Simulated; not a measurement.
Rock-salt BaTe, relaxed (plane waves) with several semilocal functionals. Each gives its own volume and its own elastic constant C11:

```json
[
 {"level": "LDA", "V0 (Å³/atom)": "40.464", "elastic constant C11 (GPa)": "87.52", "ln V0": "3.7004", "ln C11": "4.4719"},
 {"level": "PBEsol", "V0 (Å³/atom)": "41.807", "elastic constant C11 (GPa)": "78.24", "ln V0": "3.7331", "ln C11": "4.3598"},
 {"level": "PBE", "V0 (Å³/atom)": "44.069", "elastic constant C11 (GPa)": "66.72", "ln V0": "3.7858", "ln C11": "4.2005"}
]
```

**Question.** Fit a straight line to ln C11 against ln V0. What does it predict for r²SCAN, whose volume is 44.045 Å³/atom?

**Answer.** With x = ln V0 and y = ln C11: means 3.73977 and 4.34407; Σ(Δx Δy) = -0.01175, Σ(Δx²) = 0.003713, so the slope is -3.16. At x = 3.7852 the line gives y = 4.34407 + (-3.16) × (3.7852 − 3.73977) = 4.2005, or 66.72 GPa. The run with r²SCAN gives 72.70 GPa, +9.0 % from the line. The rows used scatter about it by up to 0.5 %, while the largest value lies 31 % above the smallest.

The program's density-functional and Hartree–Fock values are scalar-relativistic unless marked +SOC, with PAW data made under PBE.

The program is a first-principles code.
